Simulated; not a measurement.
Born–Oppenheimer molecular dynamics of C2H3O2 + H2O (10 atoms, charge -1, multiplicity 1). It starts from a relaxed structure.

These are results of RKS B3LYP/STO-3G, not measurements.

```yaml
ensemble: NVE (velocity Verlet)
time_step: 0.25 fs
steps_asked: 600
starting_velocities_drawn_for: 300 K
masses: H 10 u
seed: 139100
```

Frames 0.5 fs apart, positions in Å.

Velocities at 60 fs (Å/ps):

```
C 2.66 -2.91 -3.46
C 1.91 -1.61 -0.88
O 0.16 -0.73 -3.50
O -3.62 0.82 -0.31
H -3.34 5.11 3.83
H -1.48 -3.19 -1.09
H 2.25 3.73 1.31
O 1.87 -4.09 0.14
H 1.61 1.96 1.70
H -1.98 4.21 5.35
```

```xyz
10
Properties=species:S:1:pos:R:3 time_fs=60 energy_less_start_eV=0.174 T=131
C -0.217 0.718 -0.740
C 0.524 -0.738 -0.844
O 0.977 -1.132 -1.982
O 0.594 -1.426 0.275
H -0.511 0.738 0.395
H -1.131 0.703 -1.382
H 0.409 1.564 -1.085
O -0.653 -0.053 1.813
H -0.092 -0.750 1.246
H 0.108 0.388 2.350
10
Properties=species:S:1:pos:R:3 time_fs=60.5 energy_less_start_eV=0.183 T=123
C -0.215 0.716 -0.742
C 0.525 -0.738 -0.845
O 0.977 -1.132 -1.984
O 0.593 -1.426 0.275
H -0.512 0.741 0.397
H -1.132 0.701 -1.383
H 0.410 1.566 -1.084
O -0.652 -0.055 1.813
H -0.091 -0.749 1.247
H 0.107 0.390 2.353
10
Properties=species:S:1:pos:R:3 time_fs=61 energy_less_start_eV=0.189 T=117
C -0.214 0.715 -0.743
C 0.526 -0.739 -0.846
O 0.977 -1.133 -1.986
O 0.591 -1.426 0.275
H -0.514 0.743 0.398
H -1.132 0.700 -1.383
H 0.412 1.567 -1.083
O -0.652 -0.057 1.814
H -0.090 -0.748 1.247
H 0.106 0.392 2.356
10
Properties=species:S:1:pos:R:3 time_fs=61.5 energy_less_start_eV=0.193 T=114
C -0.213 0.713 -0.745
C 0.527 -0.740 -0.847
O 0.977 -1.133 -1.987
O 0.589 -1.425 0.276
H -0.515 0.746 0.399
H -1.133 0.698 -1.384
H 0.413 1.569 -1.083
O -0.651 -0.058 1.815
H -0.089 -0.748 1.247
H 0.105 0.394 2.358
10
Properties=species:S:1:pos:R:3 time_fs=62 energy_less_start_eV=0.193 T=114
C -0.213 0.712 -0.746
C 0.528 -0.740 -0.849
O 0.977 -1.133 -1.989
O 0.587 -1.425 0.276
H -0.517 0.749 0.400
H -1.133 0.697 -1.384
H 0.414 1.571 -1.082
O -0.651 -0.059 1.815
H -0.087 -0.748 1.247
H 0.104 0.396 2.361
10
Properties=species:S:1:pos:R:3 time_fs=62.5 energy_less_start_eV=0.190 T=117
C -0.212 0.710 -0.746
C 0.529 -0.740 -0.851
O 0.977 -1.134 -1.990
O 0.585 -1.425 0.277
H -0.518 0.752 0.400
H -1.133 0.695 -1.384
H 0.415 1.572 -1.081
O -0.651 -0.060 1.817
H -0.085 -0.749 1.246
H 0.103 0.398 2.363
10
Properties=species:S:1:pos:R:3 time_fs=63 energy_less_start_eV=0.184 T=122
C -0.212 0.709 -0.747
C 0.530 -0.740 -0.853
O 0.977 -1.134 -1.992
O 0.583 -1.425 0.278
H -0.520 0.755 0.400
H -1.133 0.694 -1.384
H 0.416 1.574 -1.080
O -0.650 -0.061 1.818
H -0.083 -0.749 1.245
H 0.102 0.400 2.366
10
Properties=species:S:1:pos:R:3 time_fs=63.5 energy_less_start_eV=0.176 T=130
C -0.211 0.707 -0.747
C 0.532 -0.741 -0.855
O 0.977 -1.134 -1.994
O 0.582 -1.426 0.279
H -0.521 0.758 0.400
H -1.133 0.692 -1.384
H 0.417 1.575 -1.079
O -0.650 -0.062 1.820
H -0.080 -0.750 1.244
H 0.101 0.401 2.368
10
Properties=species:S:1:pos:R:3 time_fs=64 energy_less_start_eV=0.166 T=140
C -0.211 0.706 -0.747
C 0.533 -0.740 -0.858
O 0.977 -1.135 -1.995
O 0.580 -1.426 0.280
H -0.522 0.761 0.399
H -1.133 0.691 -1.384
H 0.418 1.576 -1.078
O -0.651 -0.062 1.822
H -0.077 -0.751 1.242
H 0.100 0.403 2.370
10
Properties=species:S:1:pos:R:3 time_fs=64.5 energy_less_start_eV=0.155 T=150
C -0.211 0.704 -0.747
C 0.534 -0.740 -0.861
O 0.977 -1.135 -1.997
O 0.578 -1.426 0.281
H -0.524 0.764 0.397
H -1.133 0.689 -1.384
H 0.418 1.577 -1.077
O -0.651 -0.062 1.824
H -0.074 -0.752 1.240
H 0.098 0.405 2.372
10
Properties=species:S:1:pos:R:3 time_fs=65 energy_less_start_eV=0.144 T=161
C -0.212 0.703 -0.747
C 0.535 -0.740 -0.864
O 0.978 -1.135 -1.998
O 0.577 -1.427 0.282
H -0.525 0.766 0.396
H -1.132 0.688 -1.384
H 0.419 1.578 -1.076
O -0.651 -0.062 1.827
H -0.071 -0.754 1.238
H 0.097 0.406 2.374
10
Properties=species:S:1:pos:R:3 time_fs=65.5 energy_less_start_eV=0.133 T=171
C -0.212 0.702 -0.746
C 0.536 -0.740 -0.867
O 0.978 -1.136 -2.000
O 0.575 -1.427 0.283
H -0.526 0.769 0.394
H -1.132 0.687 -1.383
H 0.420 1.578 -1.074
O -0.652 -0.062 1.829
H -0.068 -0.756 1.236
H 0.095 0.407 2.377
```

Of the whole run (150 fs, mean temperature of the second half 145 K): The conserved energy stayed within 0.014 meV per atom of its start (net change 0.0056 meV per atom), so the integration is sound. Over the second half the temperature averaged 0.48 of the 300 K drawn at the start: a run that starts near a minimum puts about half its kinetic energy into the potential. A run of 0.15 ps of so small a system gives no equilibrium averages. Limits of this set-up: minimal basis, an anion without diffuse functions.

The run took 12 min on 1 thread of Arm Neoverse V1, on a shared host, peak memory 0.08 GiB.
